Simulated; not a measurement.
Geometry (Å), basis aug-cc-pVQZ:
```xyz
2

C      0.00000     0.00000    -0.16250
H      0.00000     0.00000     0.97501
```

Output of a run of the program:

```
Functional definition: HF
integrals: 0.02 GiB planned
93 factors; integrals over basis functions are off by at most 4.7e0 eV
248 factors; integrals over basis functions are off by at most 4.9e-1 eV
mean field: 0.14 GiB planned
mean field evaluation 1: about -1031.3520 eV, gradient 7.4e0 eV
mean field evaluation 2: about -1031.5449 eV, gradient 2.0e0 eV
mean field evaluation 4: about -1031.5646 eV, gradient 5.0e-2 eV
mean field -1031.56458035 eV, -37.9092991083 hartree, gradient 6.9e-7 eV, S^2 0.000000; 0 other end points of the search recorded, 0 dependent functions left out; unrestricted orbitals would lower it
mean field evaluation 8: about -1031.7446 eV, gradient 2.9e0 eV
1 core orbitals not correlated
reference -1031.56458035 eV, -37.9092991083 hartree; 2, 2 occupied and 123, 123 virtual orbitals, 248 factors
second order -2.48047445 eV of doubles, -0.00000000 eV of singles
Total energy: -1034.04505480 eV, -38.0004548630 hartree
```

Write an input that produces this run.

Several could match; the one computed here: 
```yaml
crystal:
  periodic: [false, false, false]
  atoms:
    - {symbol: C, position_ang: [-0.00000000, -0.00000000, -0.16250200]}
    - {symbol: H, position_ang: [0.00000000, 0.00000000, 0.97501202]}
basis:
  gaussian:
    orbitals: aug-cc-pVQZ
    fitting: {mean_field: def2-universal-jkfit, correlation: aug-cc-pVQZ-RIFIT.json}
total_charge: 1
magnetization: {spin_polarized: false}
correlation: {method: mp2, electrons: outside_noble_gas}
``` A basis named .json is the Basis Set Exchange file of that set.

Keys are those of the program.
